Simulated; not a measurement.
Reaction (formal exchange of groups at a C–C bond): `CC/C(F)=C\F` + `C/C(Cl)=C\O` → `C/C(O)=C(\C)Cl` + `C/C(F)=C\F`

Computed with an electronic-structure code on PBE0-D4/def2-TZVP structures; ΔE is electronic, products minus reactants. CBS: MP2 limit from def2 TZ/QZ plus the TZ coupled-cluster correction, frozen cores. Double bonds are as drawn, so ΔE can hold a change between cis and trans. DFT in def2-TZVPP. Each species was taken in one conformer, which may not be the lowest.

Task: Is it downhill or uphill in electronic energy at CCSD(T)/CBS, and by how much? (Estimate.)

Result: Computed: Downhill: ΔE = -36.4 kJ/mol.

Task: What do these levels give: PBE-D4, r2SCAN-D4, PBE0-D4, ωB97X-V, ωB97M-V, PBE, r2SCAN, HF/def2-TZVPP, CCSD/def2-TZVPP, CCSD(T)/def2-TZVPP, HF/CBS(def2), CCSD/CBS(def2)? (Estimate.)

Result: the program gave: PBE-D4 -39.5, r2SCAN-D4 -40.9, PBE0-D4 -39.3, ωB97X-V -36.2, ωB97M-V -37.1, PBE -37.9, r2SCAN -40.4, HF/def2-TZVPP -29.4, CCSD/def2-TZVPP -33.5, CCSD(T)/def2-TZVPP -35.1, HF/CBS(def2) -29.8, CCSD/CBS(def2) -34.8 kJ/mol.

Largest T1 diagnostic among the species: 0.012.

In def2-TZVPP, CCSD(T) changes the Hartree–Fock value by −5.7 kJ/mol (the triples alone add −1.6 kJ/mol) and MP2 changes it by −8.9 kJ/mol.

Wall-clock times of runs on species here: PBE0-D4/def2-TZVP vibrational analysis (3 runs), 1.8 to 2.5 min each. They ran on 2 to 4 threads of Intel Xeon Platinum 8259CL (where recorded). Some shared hosts; development build.
